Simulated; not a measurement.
Isolated molecules relaxed with PBE0-D4/def2-TZVP; ΔE leaves out vibrations. CBS: MP2 limit from def2 TZ/QZ plus the TZ coupled-cluster correction, frozen cores. This one scheme is used for every species. Functionals use def2-TZVPP. Each species was taken in one conformer, which may not be the lowest.

Reaction (substitution at a C–C bond): `O=CCC=O` + CH₃SH → `CSC=O` + `CC=O`

```json
{"level": "BLYP-D4", "ΔE (kJ/mol)": "-59.3"}
{"level": "BHLYP-D4", "ΔE (kJ/mol)": "-44.6"}
```

Q: What does CCSD(T)/CBS give? (Best estimate.)

A: Computed: -45.1 kJ/mol. The listed levels differ from it by -14.2, 0.5 kJ/mol.

Largest T1 diagnostic among the species: 0.016.

In def2-TZVPP, CCSD(T) changes the Hartree–Fock value by −12.7 kJ/mol (the triples alone add −5.2 kJ/mol) and MP2 changes it by −18.9 kJ/mol. Leaving LDA and LC-ωPBE aside and taking each functional with its dispersion term where it has one, the values, not all of them listed here, spread over 15.6 kJ/mol, from revPBE-D4 to BHLYP-D4.

CCSD(T)/CBS has its own doubt, a few kJ/mol and more with outer-core shells, so smaller differences from it don't rank the levels.

Wall times of runs on species here (6 to 9 atoms): LC-wPBE/def2-TZVPP single point (3 runs), 0.4 to 2.5 s each; PBE0-D4/def2-TZVP vibrational analysis (4 runs), 7.5 s to 5.7 min each. They ran on 2 to 4 threads of Arm Neoverse V1 or Intel Xeon 6975P-C (where recorded). Some hosts were shared with other jobs. The program was a development build.
